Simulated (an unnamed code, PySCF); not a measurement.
Molecule: sum formula SiNH$_{4}$, net charge 0, doublet state. It need not be the lowest isomer of its formula. SMILES: [SiH3][NH]
Geometry: optimised at B3LYP-D3(BJ)/def2-TZVP (unnamed code).


Quantity: enthalpy of formation at 298 K (from the atomisation energy, B3LYP-D3(BJ)/def2-TZVP harmonic zero-point and thermal terms from PySCF, and the atoms' enthalpies of formation in the G2/97 table, which holds older values for B and Si; no spin-orbit terms, and no core term in the frozen-core levels), in eV. Correlated levels leave the core frozen unless marked. Open shells are spin-unrestricted. Spin-orbit coupling is left out. Non-relativistic. The coupled-cluster limit lacks core correlation, which all-electron functionals hold. Basis-set limits of correlation are two-point, X^-3; Hartree-Fock from the larger set. The bracket is a focal-point correction in the basis named.

```json
[
 {"level": "HF/def2-TZVPP", "program": "unnamed code", "enthalpy of formation at 298 K (eV)": "6.84"},
 {"level": "BP86-D3(BJ)/def2-TZVPD", "program": "PySCF + dftd3", "enthalpy of formation at 298 K (eV)": "1.34"},
 {"level": "CCSD(T)/6-31G", "program": "unnamed code", "enthalpy of formation at 298 K (eV)": "6.49"},
 {"level": "CCSD(T)/def2-SVP", "program": "unnamed code", "enthalpy of formation at 298 K (eV)": "3.49"},
 {"level": "CCSD(T)/aug-cc-pV(T+d)Z", "program": "unnamed code", "enthalpy of formation at 298 K (eV)": "2.41"},
 {"level": "RI-MP2/CBS(cc-pV(T+d)Z,cc-pV(Q+d)Z)+[CCSD(T)-MP2]/cc-pV(D+d)Z", "program": "unnamed code", "enthalpy of formation at 298 K (eV)": "1.96"},
 {"level": "RI-MP2/CBS(aug-cc-pV(T+d)Z,aug-cc-pV(Q+d)Z)+[CCSD(T)-MP2]/aug-cc-pV(T+d)Z", "program": "unnamed code", "enthalpy of formation at 298 K (eV)": "1.94"}
]
```
